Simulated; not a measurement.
Species: BO₂ (charge 0, doublet). SMILES: [B]([O])[O]
Geometry from a B3LYP-D3(BJ)/def2-TZVP optimisation:
```xyz
3

B      0.0000     0.0000     0.0000
O      0.0000     0.0000    -1.2612
O      0.0000     0.0000     1.2612
```
Charge 0, spin multiplicity 2.

Wanted: enthalpy of formation at 298 K, in kcal/mol. Conventions: spin-orbit terms left out; dispersion terms only where a functional's name holds one; open shells spin-unrestricted; non-relativistic. Ab initio and DFT rows: single points at B3LYP-D3(BJ) geometries, with unscaled harmonic terms from B3LYP/6-31G* at its own minima, enthalpies of formation by atomisation with measured atoms. A UHF reference is markedly spin-contaminated in at least one set, which strains HF and MP2.

```tsv
species	coefficient	E at HF/3-21G, Eh	E at wB97M-V/def2-TZVPD, Eh	H(298 K) - E, kcal/mol
[O][B][O]	+1	-173.47286	-175.32561	7.42
B atom	-1	-24.38976	-24.64968	-
O atom	-2	-74.39366	-75.07806	-
```

The atoms take no thermal term, since their enthalpies of formation at 0 K are used: the result is the sum of coefficient times E, plus the molecule's thermal term, plus number times (enthalpy of formation minus H(298) - H(0)) over the atoms. Measured values of the atoms (G2/97 table in ASE), kcal/mol:

```csv
atom,number,enthalpy of formation of the gas at 0 K,H(298) - H(0) of the element's standard state
B,1,136.20,0.29
O,2,58.99,1.04
```

 1 Eh = 627.5095 kcal/mol.

**Question.** Compute it at each level from the table.

**Answer.** 
- HF/3-21G: the sum of coefficient times E is -0.29578 Eh, or -185.60 kcal/mol; the thermal terms add 7.42; the atoms' measured terms add 251.81. Result: 73.6 kcal/mol.
- wB97M-V/def2-TZVPD: the sum of coefficient times E is -0.51981 Eh, or -326.19 kcal/mol; the thermal terms add 7.42; the atoms' measured terms add 251.81. Result: -67.0 kcal/mol.
